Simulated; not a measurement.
# PH (triplet): trial inputs and their diagnosis

2 inputs are run for PH (triplet) as typed; the log has to tell whether the result can be used and what must change.

Computed with an electronic-structure code, Gaussian basis. Level: the settings change from run to run.

13 further runs of the same task are left out: 3 that didn't finish, 10 set aside as unsound or not needed. Runs told in other sessions of the task aren't counted.

## 1. What is computed

The geometry is a PBE0/def2-TZVPD stationary point (not a proven minimum) of the parent state, kept for this charge and spin.

2 atoms, charge 0, spin multiplicity 3.

Atoms are counted from 1 here; the program's logs count them from 0.

Bond lengths: P1–H2 1.443 Å.

## 2. Try 1

Input file in.yaml:

```yaml
crystal:
  periodic: [false, false, false]
  atoms:
    - {symbol: P, position_ang: [0.000000, 0.000000, 0.000000]}
    - {symbol: H, position_ang: [0.000000, 0.000000, 1.442600]}
basis:
  gaussian: {orbitals: def2-SVP}
magnetization: {spin_polarized: false, initial_magnetization: 2}
hamiltonian: {xc: r2scan}
correlation: {active_space: {window: {electrons: 4, orbitals: 4}}}
```

On the command line:

```sh
dft run in.yaml --threads 1 --pin off --events-out ev --progress --plain --max-ram 2393MiB
```

What it wrote:

```text
Error: invalid value for `correlation.active_space`: it starts from restricted Hartree–Fock orbitals; set hamiltonian.xc: hf without magnetization.spin_polarized
```

It took 0.03 s on 1 thread of Arm Neoverse N1, shared host.

**Diagnosis.** The run was refused. An active space is asked on a functional's orbitals. Fix: start from Hartree-Fock.

## 3. Try 2

Input file in.yaml:

```yaml
crystal:
  periodic: [false, false, false]
  atoms:
    - {symbol: P, position_ang: [0.000000, 0.000000, 0.000000]}
    - {symbol: H, position_ang: [0.000000, 0.000000, 1.442600]}
basis:
  gaussian: {orbitals: aug-cc-pVDZ}
magnetization: {spin_polarized: true, initial_magnetization: 3}
correlation: {method: ccsd_t, electrons: valence, diis_vectors: 2}
output: {forces: true}
```

Same command.

What it wrote:

```text
Error: a molecule whose nuclei and cores have a total charge of 16 cannot have a net charge of 0 together with 3 unpaired electrons
```

It took 0.03 s on 1 thread of Arm Neoverse N1, shared host.

What is wrong: The run was refused. The number of unpaired electrons doesn't fit the electron count. Cure: make charge and initial_magnetization agree.

## 4. Summary

| try | level | ended | cause | time |
| --- | --- | --- | --- | --- |
| 1 | CASSCF(4,4)/def2-SVP | refused | an active space is asked on a functional's orbitals | 0.03 s |
| 2 | CCSD(T) on UHF/aug-cc-pVDZ | refused | the number of unpaired electrons doesn't fit the electron count | 0.03 s |

2 refused.
